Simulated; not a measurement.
Job for the program: U-CCSD(T)/cc-pVDZ on CH, 2S+1 = 2, a point of a bond scan (R = 3.034 Å).

Input:
```yaml
crystal:
  periodic: [false, false, false]
  atoms:
    - {symbol: C, position_ang: [-0.00000000, -0.00000000, -0.16050996]}
    - {symbol: H, position_ang: [0.00000000, 0.00000000, 2.87312828]}
basis:
  gaussian:
    orbitals: cc-pVDZ
magnetization: {spin_polarized: true, initial_magnetization: 1}
correlation: {method: ccsd_t, electrons: outside_noble_gas}
scf: {omitted_lower_state_checks: [cluster_reference]}
```

The log:

```
WARN dft: RAYON_NUM_THREADS=1 ignored (pool sized by the plan → 1); use --threads N
Functional definition: HF
these checks for a lower state are left out or cut short: cluster_reference
integrals: 0.00 GiB planned
178 factors; integrals over basis functions are off by at most 3.6e-4 eV
mean field: 0.04 GiB planned
mean field evaluation 1: about -1031.4240 eV, gradient 1.5e1 eV
mean field evaluation 2: about -1031.4243 eV, gradient 1.5e1 eV
mean field evaluation 4: about -1035.1068 eV, gradient 3.1e0 eV
mean field evaluation 8: about -1034.9837 eV, gradient 1.6e-1 eV
mean field evaluation 16: about -1039.0941 eV, gradient 3.1e-4 eV
mean field evaluation 32: about -1039.0800 eV, gradient 2.1e-6 eV
mean field evaluation 64: about -1039.0941 eV, gradient 1.9e-2 eV
mean field evaluation 96: about -1039.0869 eV, gradient 5.7e-2 eV
mean field evaluation 128: about -1038.4305 eV, gradient 3.5e-5 eV
mean field evaluation 160: about -1034.9312 eV, gradient 3.8e0 eV
mean field evaluation 192: about -1034.9827 eV, gradient 4.0e-5 eV
mean field -1039.09414546 eV, -38.1860055225 hartree, gradient 1.3e-6 eV, S^2 1.743015; 16 other end points of the search recorded, 0 dependent functions left out
1 core orbitals not correlated
reference -1039.09414546 eV, -38.1860055225 hartree; 3, 2 occupied and 15, 16 virtual orbitals, 178 factors
second order -1.41731068 eV of doubles, -0.00000000 eV of singles
coupled cluster: 0.04 GiB planned
cycle   1  -1.79931355 eV  change   -3.8e-1 eV  update   4.7e-2
cycle   2  -1.98286783 eV  change   -1.8e-1 eV  update   2.0e-2
cycle   3  -1.99535762 eV  change   -1.2e-2 eV  update   5.4e-3
cycle   4  -1.99718764 eV  change   -1.8e-3 eV  update   1.6e-3
cycle   5  -1.99663447 eV  change    5.5e-4 eV  update   1.3e-3
cycle   6  -1.99656411 eV  change    7.0e-5 eV  update   1.2e-3
cycle   7  -1.99808885 eV  change   -1.5e-3 eV  update   8.8e-4
cycle   8  -1.99790581 eV  change    1.8e-4 eV  update   5.8e-4
cycle   9  -1.99784668 eV  change    5.9e-5 eV  update   4.5e-4
cycle  10  -1.99815605 eV  change   -3.1e-4 eV  update   3.9e-4
cycle  11  -1.99848480 eV  change   -3.3e-4 eV  update   3.5e-4
cycle  12  -1.99832905 eV  change    1.6e-4 eV  update   2.0e-4
cycle  13  -1.99837255 eV  change   -4.4e-5 eV  update   4.3e-5
cycle  14  -1.99840386 eV  change   -3.1e-5 eV  update   1.8e-5
cycle  15  -1.99840798 eV  change   -4.1e-6 eV  update   8.6e-6
cycle  16  -1.99840066 eV  change    7.3e-6 eV  update   4.3e-6
cycle  17  -1.99839946 eV  change    1.2e-6 eV  update   1.3e-6
coupled cluster: 0.04 GiB planned
perturbative correction -0.02708233 eV, -0.0009952571 hartree
Total energy: -1041.11962725 eV, -38.2604406051 hartree
Checks for a lower state left out: cluster_reference
```

The run converged. Its determinant has ⟨S²⟩ = 1.74, a mixture of spin states.

Cost: very roughly 0.9 core-seconds.
